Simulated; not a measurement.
System: CN, charge 0, multiplicity 2. 
Coordinates optimised at B3LYP-D3(BJ)/def2-TZVP:
```
C
N 1 1.1622
```
Charge 0, spin multiplicity 2.

Basis-set convergence of Hartree-Fock and CCSD correlation energies (hartree) with the program. Correlated levels leave the core frozen unless marked. Open shells are spin-unrestricted. Spin-orbit coupling is left out. Non-relativistic.

The UHF reference is spin-contaminated (<S^2> 0.37 over the pure value in the largest basis). The T1 diagnostic of CCSD in the largest basis is 0.086, which is high, so the coupled-cluster rows are less sure than usual.

| basis | functions | E(HF) | E(corr, CCSD) |
|---|---|---|---|
| cc-pVDZ | 28 | -92.21304 | -0.26292 |
| cc-pVTZ | 60 | -92.23520 | -0.31199 |
| cc-pVQZ | 110 | -92.24165 | -0.32836 |
| cc-pV5Z | 182 | -92.24290 | -0.33404 |

Extrapolating the two largest sets (X = 4 and 5) as X^-3: E(corr) = (125·(-0.33404) - 64·(-0.32836))/61 = -0.3400 Eh, an estimate of the basis-set limit. The largest set recovers 98.2 % of it, the smallest 77.3 %.
